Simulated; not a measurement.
Input file:

```yaml
crystal:
  periodic: [false, false, false]
  atoms:
    - {symbol: As, position_ang: [0.000000, 0.000000, 1.702367]}
    - {symbol: Be, position_ang: [0.000000, 0.000000, -0.181633]}
    - {symbol: H, position_ang: [0.000000, 0.000000, -1.520733]}
basis:
  gaussian: {orbitals: aug-cc-pVDZ}
correlation: {method: sc_nevpt2, electrons: outside_noble_gas, active_space: {window: {electrons: 0, orbitals: 1}}}
```

```sh
$ dft run in.yaml --threads 1 --pin off --events-out ev --progress --plain --max-ram 2393MiB
```

Q: How does this run end?

A: Converged. The settings were drawn as a stress test.
```
719 factors; integrals over basis functions are off by at most 1.0e-3 eV
mean field evaluation 1: about -61205.9616 eV, gradient 9.1e0 eV
mean field evaluation 2: about -61206.0167 eV, gradient 9.3e0 eV
mean field evaluation 4: about -61206.5961 eV, gradient 5.3e-1 eV
mean field evaluation 8: about -61206.5988 eV, gradient 2.2e-4 eV
mean field evaluation 16: about -61206.5988 eV, gradient 1.3e-2 eV
mean field -61206.59879313 eV, -2249.3010183249 hartree, gradient 5.0e-6 eV, S^2 0.000000; 3 other end points of the search recorded, 0 dependent functions left out; unrestricted orbitals would lower it
reference -61206.59879313 eV, -2249.3010183249 hartree; 19, 19 occupied and 49, 49 virtual orbitals, 719 factors
state -61206.59879313 eV, -2249.3010183249 hartree
state -61206.59879313 eV, -2249.3010183249 hartree; corrected -61209.86498734 eV, -2249.4210487483 hartree
WARN: a failure stopped the search among other active orbitals (see `irrep_search_failure`), so a lower minimum may lie there
WARN: 1 active orbitals are nearly empty or full. The corrections depend on them more than the energy does, and are more stable in an active space without them
Total energy: -61209.86498734 eV, -2249.4210487483 hartree
```

Run time: the calculation behind this (3 atoms in its input) took 5.5 s (wall time) on one thread of Intel Xeon at 2.5 GHz. The host was shared, and the program was a development build.
